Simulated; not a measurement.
This geometry of C$_{3}$H$_{4}$O$_{2}$ (9 atoms, charge 0, multiplicity 1) is a first-order saddle point.

These are results of RKS PBE0-D4/def2-SVP, not measurements.

```xyz
9
Properties=species:S:1:pos:R:3
C 0.847 -0.333 -0.987
C 0.475 -0.841 0.187
O -0.483 -0.351 1.023
C -1.078 0.849 0.753
O -2.029 0.975 0.056
H 0.373 0.542 -1.436
H 1.643 -0.828 -1.542
H 0.927 -1.737 0.620
H -0.586 1.678 1.308
```

Question: Which two structures does it join? (They come from a converged band through this point; their orientation in space is the band's.)

Answer: No bond is made or broken. The dihedral C2–O3–C4–O5 goes from 0 to 169°.

First end point:

```xyz
9
Properties=species:S:1:pos:R:3
C 0.499 -0.607 -1.167
C 0.591 -0.737 0.156
O -0.009 0.007 1.143
C -0.831 1.041 0.912
O -1.166 1.472 -0.150
H -0.105 0.156 -1.653
H 1.065 -1.312 -1.778
H 1.203 -1.509 0.627
H -1.158 1.443 1.893
```

Last end point:

```xyz
9
Properties=species:S:1:pos:R:3
C 0.695 -0.493 -1.087
C 0.387 -0.848 0.159
O -0.650 -0.347 0.890
C -0.922 0.979 0.854
O -1.915 1.437 1.316
H 0.109 0.233 -1.655
H 1.552 -0.956 -1.578
H 0.938 -1.613 0.714
H -0.104 1.561 0.370
```

Question: How far does it lie above each of them?

Answer: 0.41 eV above the first and 0.29 eV above the second. This is the barrier of this one path; another mechanism may lie lower.

Run time: 2.8 min on 1 thread of Arm Neoverse V1, on a shared host, peak memory 0.17 GiB.
